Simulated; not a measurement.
Species: CH5N, charge 0, singlet. CH5N (methanamine, SMILES CN).
B3LYP-D3(BJ)/def2-TZVP minimum from the program:
```
C
H 1 1.0912
H 1 1.0912 2 107.19
H 1 1.0988 2 107.88 3 -115.94
N 1 1.4624 2 109.21 3 118.20
H 5 1.0129 1 110.75 2 -179.27
H 5 1.0129 6 106.88 1 120.72
```

Total energies in hartree. UHF or UKS for unpaired electrons; spin-orbit terms are left out. Correlated methods leave the cores frozen. No relativity. For partners of very few electrons the exact lower level stands in for a higher one.

```csv
species,HF/cc-pVTZ,CCSD(T)/cc-pVTZ,HF/cc-pVQZ,CCSD(T)/cc-pVQZ,CCSD(T)/cc-pVDZ,CCSDT(Q)/cc-pVDZ
"1: CH5N (methanamine, SMILES CN)",-95.25314,-95.69657,-95.26063,-95.72773,-95.58581,-95.58689
2: C (triplet),-37.69157,-37.78076,-37.69331,-37.78654,-37.76038,-37.76071
3: N (quartet),-54.40069,-54.51471,-54.40372,-54.52482,-54.47850,-54.47866
4: H (doublet),-0.49981,-0.49981,-0.49995,-0.49995,-0.49928,-0.49928
```

Q: Work out the enthalpy of formation at 298 K (by atomisation, with harmonic B3LYP-D3(BJ) thermal terms and the atoms' measured values of the G2/97 table; no spin-orbit terms) in kcal/mol: take Hartree-Fock from cc-pVQZ, extrapolate the CCSD(T) correlation energy as X^-3 (X = 3, 4), and add CCSDT(Q) - CCSD(T) in cc-pVDZ. The further terms named in the bracket sum to +0.91965 hartree. 1 hartree = 627.51 kcal/mol.

A: 
Species 1: correlation (64·(-0.46710) - 27·(-0.44343))/37 = -0.48437; step -0.00108; E1 = -95.26063 + (-0.48437) + (-0.00108) = -95.74608
Species 2: correlation (64·(-0.09323) - 27·(-0.08919))/37 = -0.09618; step -0.00033; E2 = -37.69331 + (-0.09618) + (-0.00033) = -37.78982
Species 3: correlation (64·(-0.12110) - 27·(-0.11402))/37 = -0.12627; step -0.00016; E3 = -54.40372 + (-0.12627) + (-0.00016) = -54.53015
Species 4: correlation (64·(0.00000) - 27·(0.00000))/37 = 0.00000; step +0.00000; E4 = -0.49995 + (0.00000) + (+0.00000) = -0.49995
+1·E1 -1·E2 -1·E3 -5·E4 +0.91965 = -0.00671 hartree = -4.2 kcal/mol. Measured: -5.0 kcal/mol, -20.9 kJ/mol (Active Thermochemical Tables 1.112 (ions: stationary electron), as tabulated in the package chemicals); atomic spin-orbit terms, which the calculations lack, would raise the computed values. The composite differs from it by +0.8 kcal/mol; core, relativistic and spin-orbit terms are not in it.
